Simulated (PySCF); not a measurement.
# C2HF2S− (SMILES F/C=C(/F)[S-]), step by step

Wanted: the energy (HF/cc-pVTZ), then a single-point energy (CCSD(T)/6-31++G**) of C2HF2S−. Input form: a Python script.

The results are computed with PySCF 2.14.0.

**1. The system as given**

C2HF2S− has 6 atoms, charge -1, and is taken as a singlet. As SMILES, `F/C=C(/F)[S-]`. The shape is that of a GFN2-xTB optimisation.

Bond lengths: F1–C2 1.371 Å, C2–C3 1.344 Å, C3–F4 1.404 Å, C3–S5 1.674 Å, C2–H6 1.080 Å. Angles: F1–C2–C3 123.5°, C2–C3–F4 110.6°, C2–C3–S5 132.4°, F4–C3–S5 117.0°, F1–C2–H6 112.3°, C3–C2–H6 124.2°.

**2. A single-point energy at HF/cc-pVTZ (density fitting, max memory mb 1860) (run 4)**

Input file mol.xyz:

```xyz
6
C2HF2S
F     -1.377520     0.816470     0.919160
C     -0.253040     0.073510     0.665410
C      0.262040    -0.095580    -0.564130
F      1.410710    -0.900770    -0.513180
S     -0.207850     0.461130    -2.070860
H      0.165650    -0.354770     1.563600
```

Input file input.py:

```python
# F/C=C(/F)[S-]
from pyscf import gto
from pyscf import df

system = gto.M(
    atom='mol.xyz',
    max_memory=1860,
    charge=-1,
    spin=0,
    verbose=3,
    basis='cc-pvtz',
)

mf = system.RHF()
mf = mf.density_fit(auxbasis=df.aug_etb(system, beta=2.0))
mf.kernel()

energy = mf.e_tot
print('Final energy', energy)
```

The run is started by

```
$ OMP_NUM_THREADS=1 python input.py
```

Log:

```text
converged SCF energy = -672.828780345918
Final energy -672.8287803459182
```

Wall time 10 s (1 thread of Intel Xeon at 2.50GHz (Skylake/Cascade Lake), shared host); peak memory 0.31 GiB.

**3. The energy at CCSD(T)/6-31++G(d,p) (spherical functions, max memory mb 1860) (run 6)**

Input file calc.py:

```python
from pyscf import gto, cc

mol = gto.M(
    atom='''
F   -1.377520   0.816470   0.919160
C   -0.253040   0.073510   0.665410
C    0.262040  -0.095580  -0.564130
F    1.410710  -0.900770  -0.513180
S   -0.207850   0.461130  -2.070860
H    0.165650  -0.354770   1.563600
''',
    max_memory=1860,
    verbose=4,
    spin=0,
    basis='6-31++g**',
    charge=-1,
)

mf = mol.RHF()
mf.kernel()

mycc = cc.CCSD(mf, frozen=9)
mycc.kernel()
e_t = mycc.ccsd_t()
e_final = mycc.e_tot + e_t
print('E(%s) = %.9f' % ('CCSD(T)', e_final))
```

The run is started by

```
$ OMP_NUM_THREADS=1 python calc.py
```

Log:

```text
PySCF version 2.14.0

[INPUT] num. atoms = 6
[INPUT] num. electrons = 48
[INPUT] charge = -1
[INPUT] spin (= nelec alpha-beta = 2S) = 0
[INPUT] symmetry False subgroup None
[INPUT] Mole.unit = angstrom
[INPUT] Symbol           X                Y                Z      unit          X                Y                Z       unit  Magmom
[INPUT]  1 F     -1.377520000000   0.816470000000   0.919160000000 AA   -2.603135531111   1.542904688924   1.736960664655 Bohr   0.0
[INPUT]  2 C     -0.253040000000   0.073510000000   0.665410000000 AA   -0.478176298560   0.138913767417   1.257442660547 Bohr   0.0
[INPUT]  3 C      0.262040000000  -0.095580000000  -0.564130000000 AA    0.495183833681  -0.180620022986  -1.066051198651 Bohr   0.0
[INPUT]  4 F      1.410710000000  -0.900770000000  -0.513180000000 AA    2.665855541185  -1.702208601224  -0.969769652604 Bohr   0.0
[INPUT]  5 S     -0.207850000000   0.461130000000  -2.070860000000 AA   -0.392779574991   0.871409407821  -3.913358242317 Bohr   0.0
[INPUT]  6 H      0.165650000000  -0.354770000000   1.563600000000 AA    0.313033132534  -0.670418137212   2.954775768370 Bohr   0.0

nuclear repulsion = 204.221978830242
number of shells = 46
number of NR pGTOs = 187
number of NR cGTOs = 100
basis = 6-31++g**
ecp = {}

******** <class 'pyscf.scf.hf.RHF'> ********
method = RHF
initial guess = minao
damping factor = 0
level_shift factor = 0
DIIS = <class 'pyscf.scf.diis.CDIIS'>
diis_start_cycle = 1
diis_space = 8
diis_damp = 0
SCF conv_tol = 1e-09
SCF conv_tol_grad = None
SCF max_cycles = 50
direct_scf = True
direct_scf_tol = 1e-13
Set gradient conv threshold to 3.16228e-05
Initial guess from minao.
init E= -673.265601629024
  HOMO = -0.175039580744733  LUMO = 0.0491828333857627  gap/eV = 6.10140
cycle= 1 E= -672.59009035092  delta_E= 0.676  |g|= 0.674  |ddm|=  2.7
  HOMO = -0.088227194763987  LUMO = 0.145672425437243  gap/eV = 6.36473
cycle= 2 E= -672.666757437528  delta_E= -0.0767  |g|= 0.424  |ddm|= 1.34
  HOMO = -0.0974756261698486  LUMO = 0.156470030801131  gap/eV = 6.91021
cycle= 3 E= -672.705316890436  delta_E= -0.0386  |g|= 0.0589  |ddm|= 0.686
  HOMO = -0.108136820161858  LUMO = 0.157608002827761  gap/eV = 7.23128
cycle= 4 E= -672.70686770915  delta_E= -0.00155  |g|= 0.0177  |ddm|= 0.184
  HOMO = -0.10600075852709  LUMO = 0.156861621298714  gap/eV = 7.15285
cycle= 5 E= -672.707018270142  delta_E= -0.000151  |g|= 0.00642  |ddm|= 0.0652
  HOMO = -0.106061063285195  LUMO = 0.156864507018919  gap/eV = 7.15457
cycle= 6 E= -672.707048127669  delta_E= -2.99e-05  |g|= 0.00195  |ddm|= 0.0414
  HOMO = -0.1063751351257  LUMO = 0.156879203564358  gap/eV = 7.16352
cycle= 7 E= -672.707051656218  delta_E= -3.53e-06  |g|= 0.000575  |ddm|= 0.0169
  HOMO = -0.106330272818751  LUMO = 0.15689733038964  gap/eV = 7.16279
cycle= 8 E= -672.707051840219  delta_E= -1.84e-07  |g|= 0.000145  |ddm|= 0.00393
  HOMO = -0.106335512445622  LUMO = 0.15690360187035  gap/eV = 7.16310
cycle= 9 E= -672.707051854191  delta_E= -1.4e-08  |g|= 7e-05  |ddm|= 0.000817
  HOMO = -0.106346677310641  LUMO = 0.156906733800374  gap/eV = 7.16349
cycle= 10 E= -672.707051857125  delta_E= -2.93e-09  |g|= 2.02e-05  |ddm|= 0.000356
  HOMO = -0.106346653730779  LUMO = 0.156908435883191  gap/eV = 7.16354
cycle= 11 E= -672.707051857516  delta_E= -3.91e-10  |g|= 5.99e-06  |ddm|= 0.000153
  HOMO = -0.106347083634103  LUMO = 0.156908546622367  gap/eV = 7.16355
Extra cycle  E= -672.707051857537  delta_E= -2.02e-11  |g|= 2.97e-06  |ddm|= 2.64e-05
converged SCF energy = -672.707051857537

******** <class 'pyscf.cc.ccsd.CCSD'> ********
CC2 = 0
CCSD nocc = 15, nmo = 91
frozen orbitals 9
max_cycle = 50
direct = 0
conv_tol = 1e-07
conv_tol_normt = 1e-05
diis_space = 6
diis_start_cycle = 0
diis_start_energy_diff = 1e+09
Init t2, MP2 energy = -673.444517068343  E_corr(MP2) -0.737465210806725
Init E_corr(CCSD) = -0.737465210810663
cycle = 1  E_corr(CCSD) = -0.734932240735686  dE = 0.00253297007  norm(t1,t2) = 0.0859183
cycle = 2  E_corr(CCSD) = -0.757665934131535  dE = -0.0227336934  norm(t1,t2) = 0.0272209
cycle = 3  E_corr(CCSD) = -0.757147409016372  dE = 0.000518525115  norm(t1,t2) = 0.0159327
cycle = 4  E_corr(CCSD) = -0.760513514459475  dE = -0.00336610544  norm(t1,t2) = 0.00659525
cycle = 5  E_corr(CCSD) = -0.760643652756796  dE = -0.000130138297  norm(t1,t2) = 0.00185718
cycle = 6  E_corr(CCSD) = -0.760427460867173  dE = 0.00021619189  norm(t1,t2) = 0.000839406
cycle = 7  E_corr(CCSD) = -0.760409878734184  dE = 1.7582133e-05  norm(t1,t2) = 0.00025871
cycle = 8  E_corr(CCSD) = -0.760424904481832  dE = -1.50257476e-05  norm(t1,t2) = 0.000113085
cycle = 9  E_corr(CCSD) = -0.760431176432107  dE = -6.27195028e-06  norm(t1,t2) = 6.13693e-05
cycle = 10  E_corr(CCSD) = -0.76043034827989  dE = 8.28152218e-07  norm(t1,t2) = 2.11155e-05
cycle = 11  E_corr(CCSD) = -0.760430188565612  dE = 1.59714278e-07  norm(t1,t2) = 9.91689e-06
cycle = 12  E_corr(CCSD) = -0.760430033587545  dE = 1.54978067e-07  norm(t1,t2) = 5.24308e-06
cycle = 13  E_corr(CCSD) = -0.760430021675644  dE = 1.19119011e-08  norm(t1,t2) = 1.96031e-06
CCSD converged
E(CCSD) = -673.4674818792124  E_corr = -0.7604300216756437
CCSD(T) correction = -0.0259525808628904
E(CCSD(T)) = -673.493434460
```

Run time: 1.8 min. Hardware: 1 thread of Intel Xeon at 2.50GHz (Skylake/Cascade Lake), shared host; peak memory 0.72 GiB.

**4. Summary of results**

```
                                                             quantity          value
                                      run 4, HF/cc-pVTZ: total energy  -672.82878 Eh
                                       run 4, HF/cc-pVTZ: HOMO energy       -2.66 eV
                                       run 4, HF/cc-pVTZ: LUMO energy        8.60 eV
                                     run 4, HF/cc-pVTZ: HOMO–LUMO gap       11.26 eV
                               run 6, CCSD(T)/6-31++G**: total energy  -673.49343 Eh
        run 6, CCSD(T)/6-31++G**: HOMO energy (Hartree–Fock orbitals)       -2.89 eV
        run 6, CCSD(T)/6-31++G**: LUMO energy (Hartree–Fock orbitals)        4.27 eV
      run 6, CCSD(T)/6-31++G**: HOMO–LUMO gap (Hartree–Fock orbitals)        7.16 eV
run 6, CCSD(T)/6-31++G**: correlation energy (9 core orbitals frozen)     -786.4 mEh
                             run 6, CCSD(T)/6-31++G**: (T) correction     -25.95 mEh
                              run 6, CCSD(T)/6-31++G**: T1 diagnostic          0.017
```

What this shows: The triples (run 6, CCSD(T)/6-31++G**) make up 3.3 % of the correlation energy.
